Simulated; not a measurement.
## 1T (CdI2-type) CdI₂

Computed with r²SCAN (plane waves, PAW).

Settings: plane-wave cutoff 600 eV, 12×12×6 k mesh (along the axes of the cell as run), scalar-relativistic PAW data made under PBE.

Cell (relaxed at this level):

```
CdI2
1.0
    4.28822     0.00000     0.00000
   -2.14411     3.71370     0.00000
    0.00000     0.00000     7.19811
Cd I
1 2
Cartesian
  0.00000   0.00000   0.00000
  0.00000   2.47580   1.71515
  2.14411   1.23790   5.48296
```

```
Property                                     Value
----------------------------------------  --------
elastic constant C11                      39.4 GPa
elastic constant C12                      15.0 GPa
elastic constant C13                      3.54 GPa
elastic constant C33                      10.1 GPa
elastic constant C44                      2.56 GPa
elastic constant C66                      12.2 GPa
Voigt–Reuss–Hill bulk modulus             11.7 GPa
polycrystal shear modulus (Hill average)  6.21 GPa
Young modulus                             15.8 GPa
Poisson ratio                                0.275
```

Note: the cell comes from a level without a dispersion term, which matters for the spacing of layers, chains or molecules; the cell has widely spaced layers and the level no dispersion term, so their spacing and the moduli can rest on weak binding.

Elastic constants are with the ions relaxed.

Spin–orbit coupling is not included.

The program is a first-principles code.
